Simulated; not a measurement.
The input, for the program:

```yaml
crystal:
  periodic: [false, false, false]
  atoms:
    - {symbol: Ge, position_ang: [0.002056, -0.224817, 2.006818]}
    - {symbol: Si, position_ang: [0.000008, -0.517211, -0.208006]}
    - {symbol: Ge, position_ang: [0.001971, -0.210879, -2.498936]}
    - {symbol: H, position_ang: [-0.004034, 0.952907, 0.700124]}
basis:
  gaussian: {orbitals: STO-3G}
magnetization: {spin_polarized: false, initial_magnetization: 3}
correlation: {active_space: {window: {electrons: 5, orbitals: 7}, fixed_orbitals: true, states: [{multiplicity: 4, weights: [0.5, 1, 0.5]}]}}
output: {forces: true}
```

```sh
$ dft run in.yaml --threads 1 --pin off --events-out ev --progress --plain --max-ram 2393MiB
```

Log:

```
620 factors; integrals over basis functions are off by at most 3.5e-8 eV
mean field evaluation 1: about -119442.1936 eV, gradient 1.3e1 eV
mean field evaluation 2: about -119442.2085 eV, gradient 1.3e1 eV
mean field evaluation 4: about -119443.2488 eV, gradient 2.4e0 eV
mean field evaluation 8: about -119443.3380 eV, gradient 1.8e-1 eV
mean field evaluation 16: about -119443.2986 eV, gradient 6.9e-1 eV
mean field evaluation 32: about -119443.3345 eV, gradient 5.8e-1 eV
mean field -119443.34076212 eV, -4389.4618114037 hartree, gradient 9.0e-6 eV, S^2 3.750000; 9 other end points of the search recorded, 0 dependent functions left out
reference -119443.34076212 eV, -4389.4618114037 hartree; 41, 38 occupied and 5, 8 virtual orbitals, 620 factors
state -119443.93384672 eV, -4389.4836068608 hartree
state -119443.33988049 eV, -4389.4617790045 hartree
state -119441.78617029 eV, -4389.4046812075 hartree
the calculation of the forces begins
Total energy: -119443.09994450 eV, -4389.4529615193 hartree
Atom 0 at     0.002056    -0.224817     2.006818 Å, force    -0.001102     0.302614    -1.340319 eV/Å
Atom 1 at     0.000008    -0.517211    -0.208006 Å, force    -0.002501     0.470055     0.760739 eV/Å
Atom 2 at     0.001971    -0.210879    -2.498936 Å, force     0.000938     0.023151     0.486050 eV/Å
Atom 3 at    -0.004034     0.952907     0.700124 Å, force     0.002665    -0.795820     0.093529 eV/Å
Dipole moment:     0.000048    -0.057497    -0.250123 e Å
```

The total printed last is the weighted mean of the 3 states, 0.834 eV above the lowest of them, and is no single state's energy.

Forces (eV/Å):
```
Ge  -0.001  0.303 -1.340
Si  -0.003  0.470  0.761
Ge   0.001  0.023  0.486
H    0.003 -0.796  0.094
```

Ran on 1 thread of Arm Neoverse V2, shared host: 3.1 s wall, 0.16 GiB peak host memory.
